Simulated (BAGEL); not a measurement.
# C5H11N (cyclopentylamine) at HF/3-21G (density fitting with cc-pvqz-jkfit)

What is the vertical singlet–triplet gap of C5H11N (cyclopentylamine) at HF/3-21G (density fitting with cc-pvqz-jkfit)? 

Program for the calculation: BAGEL 1.2.2.

3 further runs of the same task are left out: 3 set aside as unsound or not needed.

## 1. The molecule

C5H11N has 17 atoms, charge 0, and is taken as a singlet. As SMILES, `NC1CCCC1`. The shape is that of a PBE0-D4/def2-TZVP optimisation. This is one conformer, not always the lowest.

Some bond lengths: N1–C2 1.449 Å, C2–C3 1.530 Å, C3–C4 1.525 Å, C4–C5 1.547 Å, C2–C6 1.526 Å, C5–C6 1.536 Å, N1–H7 1.013 Å, N1–H8 1.014 Å, C2–H9 1.098 Å, C3–H10 1.097 Å, C3–H11 1.093 Å, C4–H12 1.094 Å, C4–H13 1.092 Å, C5–H14 1.092 Å, C5–H15 1.092 Å, C6–H16 1.096 Å. Some angles: N1–C2–C3 118.3°, N1–C2–C6 112.2°, C3–C2–C6 102.3°, C2–C3–C4 103.5°, C3–C4–C5 105.0°, C4–C5–C6 105.9°, C2–C6–C5 105.5°, N1–C2–H9 107.1°, C3–C2–H9 108.0°, C6–C2–H9 108.5°.

## 2. The energy at HF/3-21G (density fitting with cc-pvqz-jkfit)

File job.json:

```json
{ "bagel" : [

{
  "title" : "molecule",
  "basis" : "3-21g",
  "df_basis" : "cc-pvqz-jkfit",
  "angstrom" : "true",
  "geometry" : [
    { "atom" : "N", "xyz" : [       0.078430,      -1.999880,       1.073150 ] },
    { "atom" : "C", "xyz" : [       0.284580,      -0.628120,       0.655630 ] },
    { "atom" : "C", "xyz" : [       0.798810,      -0.371370,      -0.762480 ] },
    { "atom" : "C", "xyz" : [       0.561930,       1.121590,      -0.962150 ] },
    { "atom" : "C", "xyz" : [      -0.726990,       1.432220,      -0.165450 ] },
    { "atom" : "C", "xyz" : [      -1.006610,       0.184610,       0.686010 ] },
    { "atom" : "H", "xyz" : [       0.946390,      -2.520460,       1.038300 ] },
    { "atom" : "H", "xyz" : [      -0.568200,      -2.461000,       0.442180 ] },
    { "atom" : "H", "xyz" : [       0.996070,      -0.178700,       1.361310 ] },
    { "atom" : "H", "xyz" : [       0.191390,      -0.957200,      -1.464080 ] },
    { "atom" : "H", "xyz" : [       1.841340,      -0.669270,      -0.902090 ] },
    { "atom" : "H", "xyz" : [       1.402910,       1.685630,      -0.548810 ] },
    { "atom" : "H", "xyz" : [       0.483790,       1.402360,      -2.014090 ] },
    { "atom" : "H", "xyz" : [      -1.564690,       1.649430,      -0.831030 ] },
    { "atom" : "H", "xyz" : [      -0.591440,       2.317620,       0.459040 ] },
    { "atom" : "H", "xyz" : [      -1.800200,      -0.419720,       0.231070 ] },
    { "atom" : "H", "xyz" : [      -1.327510,       0.412290,       1.703480 ] }
  ]
},

{
  "title" : "hf"
},

{
  "title" : "print",
  "file" : "orbitals.molden",
  "orbitals" : "true"
}

]}
```

Started as:

```console
$ BAGEL_NUM_THREADS=1 BAGEL job.json > job.out
```

What it wrote:

```text
* using 1 threads per process

  ===============================================================
  ===============================================================

  *** Geometry ***

  { "atom" : "N", "xyz" : [      0.148211,     -3.779225,      2.027960 ] },
  { "atom" : "C", "xyz" : [      0.537778,     -1.186975,      1.238961 ] },
  { "atom" : "C", "xyz" : [      1.509532,     -0.701788,     -1.440878 ] },
  { "atom" : "C", "xyz" : [      1.061894,      2.119498,     -1.818200 ] },
  { "atom" : "C", "xyz" : [     -1.373812,      2.706504,     -0.312655 ] },
  { "atom" : "C", "xyz" : [     -1.902217,      0.348862,      1.296371 ] },
  { "atom" : "H", "xyz" : [      1.788418,     -4.762979,      1.962103 ] },
  { "atom" : "H", "xyz" : [     -1.073742,     -4.650616,      0.835599 ] },
  { "atom" : "H", "xyz" : [      1.882300,     -0.337694,      2.572503 ] },
  { "atom" : "H", "xyz" : [      0.361675,     -1.808846,     -2.766710 ] },
  { "atom" : "H", "xyz" : [      3.479628,     -1.264737,     -1.704703 ] },
  { "atom" : "H", "xyz" : [      2.651116,      3.185379,     -1.037101 ] },
  { "atom" : "H", "xyz" : [      0.914231,      2.650076,     -3.806078 ] },
  { "atom" : "H", "xyz" : [     -2.956836,      3.116971,     -1.570419 ] },
  { "atom" : "H", "xyz" : [     -1.117660,      4.379667,      0.867460 ] },
  { "atom" : "H", "xyz" : [     -3.401885,     -0.793156,      0.436659 ] },
  { "atom" : "H", "xyz" : [     -2.508630,      0.779115,      3.219111 ] },

  Number of auxiliary basis functions:     1197

  Since a DF basis is specified, we compute 2- and 3-index integrals:
    o Being stored without compression. Storage requirement is 0.055 GB

  Number of basis functions:       76
  Number of electrons      :       48

    * METHOD: MOLECULE                             1.66

  *** RHF ***

  === Nuclear Repulsion ===
   255.4509914450

      * DIIS with orbital gradients will be used.

  === RHF iteration (3-21g) ===
      0       -248.66743849          0.01680256           0.22
      1       -248.78333886          0.00555753           0.21
      2       -248.79791332          0.00157277           0.21
      3       -248.79907272          0.00017208           0.21
      4       -248.79909675          0.00006676           0.21
      5       -248.79910168          0.00001473           0.21
      6       -248.79910213          0.00000466           0.21
      7       -248.79910216          0.00000130           0.21
      8       -248.79910217          0.00000024           0.21
      9       -248.79910217          0.00000009           0.21
     10       -248.79910217          0.00000002           0.21
     11       -248.79910217          0.00000001           0.21
    * SCF iteration converged.

    * Permanent dipole moment:
           (   -0.235146,     0.001936,     0.556279) a.u.

    * METHOD: HF                                   2.98

    * METHOD: PRINT                                0.01

  ===============================================================
```

It took 5.1 s on 1 thread of Arm Neoverse V2, shared host; peak memory 0.24 GiB.

## 3. The triplet at the same level

File input.json:

```json
{ "bagel" : [

{
  "title" : "molecule",
  "basis" : "3-21g",
  "df_basis" : "cc-pvqz-jkfit",
  "angstrom" : true,
  "geometry" : [
    { "atom" : "N", "xyz" : [    0.078430,   -1.999880,    1.073150 ] },
    { "atom" : "C", "xyz" : [    0.284580,   -0.628120,    0.655630 ] },
    { "atom" : "C", "xyz" : [    0.798810,   -0.371370,   -0.762480 ] },
    { "atom" : "C", "xyz" : [    0.561930,    1.121590,   -0.962150 ] },
    { "atom" : "C", "xyz" : [   -0.726990,    1.432220,   -0.165450 ] },
    { "atom" : "C", "xyz" : [   -1.006610,    0.184610,    0.686010 ] },
    { "atom" : "H", "xyz" : [    0.946390,   -2.520460,    1.038300 ] },
    { "atom" : "H", "xyz" : [   -0.568200,   -2.461000,    0.442180 ] },
    { "atom" : "H", "xyz" : [    0.996070,   -0.178700,    1.361310 ] },
    { "atom" : "H", "xyz" : [    0.191390,   -0.957200,   -1.464080 ] },
    { "atom" : "H", "xyz" : [    1.841340,   -0.669270,   -0.902090 ] },
    { "atom" : "H", "xyz" : [    1.402910,    1.685630,   -0.548810 ] },
    { "atom" : "H", "xyz" : [    0.483790,    1.402360,   -2.014090 ] },
    { "atom" : "H", "xyz" : [   -1.564690,    1.649430,   -0.831030 ] },
    { "atom" : "H", "xyz" : [   -0.591440,    2.317620,    0.459040 ] },
    { "atom" : "H", "xyz" : [   -1.800200,   -0.419720,    0.231070 ] },
    { "atom" : "H", "xyz" : [   -1.327510,    0.412290,    1.703480 ] }
  ]
},
{
  "title" : "uhf",
  "nopen" : 2
},
{
  "title" : "print",
  "file" : "orbitals.molden",
  "orbitals" : true
}

]}
```

Started as:

```console
$ BAGEL_NUM_THREADS=1 BAGEL input.json > input.out
```

What it wrote:

```text
* using 1 threads per process

  ===============================================================
  ===============================================================

  *** Geometry ***

  { "atom" : "N", "xyz" : [      0.148211,     -3.779225,      2.027960 ] },
  { "atom" : "C", "xyz" : [      0.537778,     -1.186975,      1.238961 ] },
  { "atom" : "C", "xyz" : [      1.509532,     -0.701788,     -1.440878 ] },
  { "atom" : "C", "xyz" : [      1.061894,      2.119498,     -1.818200 ] },
  { "atom" : "C", "xyz" : [     -1.373812,      2.706504,     -0.312655 ] },
  { "atom" : "C", "xyz" : [     -1.902217,      0.348862,      1.296371 ] },
  { "atom" : "H", "xyz" : [      1.788418,     -4.762979,      1.962103 ] },
  { "atom" : "H", "xyz" : [     -1.073742,     -4.650616,      0.835599 ] },
  { "atom" : "H", "xyz" : [      1.882300,     -0.337694,      2.572503 ] },
  { "atom" : "H", "xyz" : [      0.361675,     -1.808846,     -2.766710 ] },
  { "atom" : "H", "xyz" : [      3.479628,     -1.264737,     -1.704703 ] },
  { "atom" : "H", "xyz" : [      2.651116,      3.185379,     -1.037101 ] },
  { "atom" : "H", "xyz" : [      0.914231,      2.650076,     -3.806078 ] },
  { "atom" : "H", "xyz" : [     -2.956836,      3.116971,     -1.570419 ] },
  { "atom" : "H", "xyz" : [     -1.117660,      4.379667,      0.867460 ] },
  { "atom" : "H", "xyz" : [     -3.401885,     -0.793156,      0.436659 ] },
  { "atom" : "H", "xyz" : [     -2.508630,      0.779115,      3.219111 ] },

  Number of auxiliary basis functions:     1197

  Since a DF basis is specified, we compute 2- and 3-index integrals:
    o Being stored without compression. Storage requirement is 0.055 GB

  Number of basis functions:       76
  Number of electrons      :       48

    * METHOD: MOLECULE                             1.66

  *** Open-shell HF ***

  === Nuclear Repulsion ===
   255.4509914450

      * DIIS with orbital gradients will be used.

  === UHF iteration (3-21g) ===
      0       -248.33523896          0.02803833           0.43
      1       -248.46548410          0.01083049           0.43
      2       -248.50023009          0.00530457           0.43
      3       -248.51397760          0.00291977           0.43
      4       -248.52658093          0.00142673           0.43
      5       -248.52889846          0.00054733           0.43
      6       -248.52949895          0.00014437           0.43
      7       -248.52959111          0.00006487           0.43
      8       -248.52961819          0.00003292           0.43
      9       -248.52962314          0.00002640           0.43
     10       -248.52962586          0.00002324           0.43
     11       -248.52962868          0.00002031           0.43
     12       -248.52963163          0.00001748           0.43
     13       -248.52963493          0.00001326           0.43
     14       -248.52963762          0.00000764           0.43
     15       -248.52963845          0.00000354           0.43
     16       -248.52963860          0.00000181           0.43
     17       -248.52963862          0.00000092           0.43
     18       -248.52963863          0.00000063           0.43
     19       -248.52963863          0.00000038           0.43
     20       -248.52963863          0.00000025           0.43
     21       -248.52963863          0.00000022           0.43
     22       -248.52963863          0.00000020           0.43
     23       -248.52963863          0.00000016           0.43
     24       -248.52963863          0.00000008           0.43
     25       -248.52963863          0.00000005           0.43
     26       -248.52963863          0.00000002           0.43
     27       -248.52963863          0.00000001           0.43
    * SCF iteration converged.

    * S^2 (UHF) is 2.0083

    * Permanent dipole moment:
           (    0.027927,    -1.010558,     0.059160) a.u.

    * METHOD: UHF                                 12.48

    * METHOD: PRINT                                0.01

  ===============================================================
```

Run time: 14 s. Hardware: 1 thread of Arm Neoverse V2, shared host; peak memory 0.24 GiB.

## 4. Results

Level: HF/3-21G (density fitting with cc-pvqz-jkfit).

```
                                        quantity          value
                           singlet: total energy  -248.79910 Eh
                          singlet: dipole moment         1.54 D
                            singlet: HOMO energy       -9.86 eV
                            singlet: LUMO energy        6.81 eV
                          singlet: HOMO–LUMO gap       16.67 eV
                           triplet: total energy  -248.52964 Eh
                          triplet: dipole moment         2.57 D
                                   triplet: ⟨S²⟩          2.008
vertical energy of the triplet above the singlet       7.332 eV
```

What this shows: At this shape the triplet lies 7.33 eV (169 kcal/mol) above the singlet.
